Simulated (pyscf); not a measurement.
**Routes from F–N(F)–F + F–SiH₃**

Candidate steps break at most two bonds and form at most two. Each was searched with GFN2-xTB (tblite) first. Optimised with ωB97X-D3(BJ)/def2-SVP in PySCF. Energies: ωB97M-D3(BJ)/def2-TZVP, kJ/mol, from the separated reactants, singlet surface.

```
products                            type    ΔE‡      ΔE  ΔG‡ 298 K  ΔG‡ 900 K  ν‡ (cm⁻¹)
------------------  --------------------  -----  ------  ---------  ---------  ---------
F–SiH₂–F + F–NH–F   four-centre exchange  244.6  -342.1      283.0      364.5       691i
HF + F–SiH₂–N(F)–F  four-centre exchange  317.8  -200.9      343.0      409.6      1672i
```

Plain bond fissions and candidates not yet searched are not listed, and one of them may be faster. Each barrier is that of the saddle found; lower ones may exist. 2 of the closed-shell references are unstable towards spin polarisation; treat their single-reference values with care.
